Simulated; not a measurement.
Input: A basis named .json is the Basis Set Exchange file of that set.

Input:
```yaml
crystal:
  periodic: [false, false, false]
  atoms:
    - {symbol: C, position_ang: [1.20714507, -0.43893973, -0.00256418]}
    - {symbol: C, position_ang: [0.11798946, 0.57141053, 0.00482199]}
    - {symbol: N, position_ang: [-1.24139525, -0.02687100, -0.00131228]}
    - {symbol: H, position_ang: [1.53582640, -0.90177310, 0.91941065]}
    - {symbol: H, position_ang: [1.53745215, -0.88648962, -0.93147757]}
    - {symbol: H, position_ang: [0.18297362, 1.22496543, -0.86746879]}
    - {symbol: H, position_ang: [0.18143178, 1.21047070, 0.88789918]}
    - {symbol: H, position_ang: [-1.35007526, -0.63365410, 0.80545776]}
    - {symbol: H, position_ang: [-1.34864912, -0.62024710, -0.81818214]}
basis:
  gaussian:
    orbitals: aug-cc-pVTZ
    fitting: {mean_field: def2-universal-jkfit, correlation: aug-cc-pVTZ-RIFIT.json}
magnetization: {spin_polarized: true, initial_magnetization: 1}
correlation: {method: mp2, electrons: outside_noble_gas}
```

Question: Which total energy does the run end on?

Answer: -134.22189 Eh (RI-MP2/aug-cc-pVTZ). The basis has 276 functions.
